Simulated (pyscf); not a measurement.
# Substitution at C: F⁻ + H₃C–CH₂–I -> H₃C–CH₂–F + I⁻

Gas phase, singlet surface, charge -1. Bonds broken: C3–I4. Bonds formed: F1–C3. Single points on ωB97X-D3(BJ)/def2-SVPD structures (PySCF, gas phase).

Transition state (Å):

```xyz
9

F      0.9094    -1.8267     0.3457
C      0.2477     0.7759     0.3614
C     -0.4316    -0.3061    -0.4283
I     -2.2101     0.9308    -1.6195
H     -0.4500     1.2539     1.0624
H      0.6653     1.5478    -0.2991
H      1.0532     0.2703     0.9121
H      0.0390    -0.6835    -1.3274
H     -1.1093    -0.9851     0.0736
```

One imaginary mode, 391i cm⁻¹; descent along it reached the two sides named, in the forms told below.

```
bond   change  reactant side (Å)  saddle  product side
-----  ------  -----------------  ------  ------------
C3–I4  breaks              2.210   2.472           3.7
F1–C3   forms                2.7   2.170         1.421
```

Electronic energies relative to the separated reactants (kcal/mol):

```csv
level,barrier,reaction energy,reverse barrier
ωB97X-D3(BJ)/def2-TZVPD,-14.6,-46.9,32.3
PBE/def2-TZVPD,-21.6,-46.2,24.6
r²SCAN/def2-TZVPD,-23.7,-51.6,27.9
B3LYP-D3(BJ)/def2-TZVPD,-19.8,-47.8,28.0
PBE0-D3(BJ)/def2-TZVPD,-19.3,-50.4,31.2
M06-2X/def2-TZVPD,-19.0,-55.0,36.0
ωB97M-D3(BJ)/def2-TZVPD,-16.6,-50.3,33.7
HF/def2-TZVPD,-15.9,-67.2,51.3
```

With ωB97M-D3(BJ)/def2-TZVPD energies and thermal terms (ideal gas, 1 atm, RRHO with modes under 100 cm⁻¹ raised to 100, one conformer, R ln 2 for chiral ones without a mode under 150 cm⁻¹), in kcal/mol:

```tsv
T (K)	ΔH‡	ΔG‡	ΔH	ΔG
298	-17.2	-9.6	-49.1	-48.6
600	-17.3	-2.0	-49.5	-48.0
900	-17.4	5.7	-49.7	-47.3
1200	-17.7	13.4	-49.8	-46.4
```

On the reactant side the descent ends in a complex of F⁻ with iodoethane, 17.6 kcal/mol under the separated species and 3.0 kcal/mol under the saddle at ωB97X-D3(BJ)/def2-TZVPD. On the product side the descent ends in a complex, 4.4 kcal/mol under the separated species and 36.7 kcal/mol under the saddle at ωB97X-D3(BJ)/def2-TZVPD. At every level this geometry lies under the separated reactants, which points to a path from their complex (located at ωB97X-D3(BJ) alone). The other levels' values are single points on the ωB97X-D3(BJ) saddle; their own saddles and complexes were not located. One saddle was located; it need not be the lowest between these sides. The angle at the attacked C is 165°. Elements past Kr carry the def2 core potentials, without spin-orbit coupling.
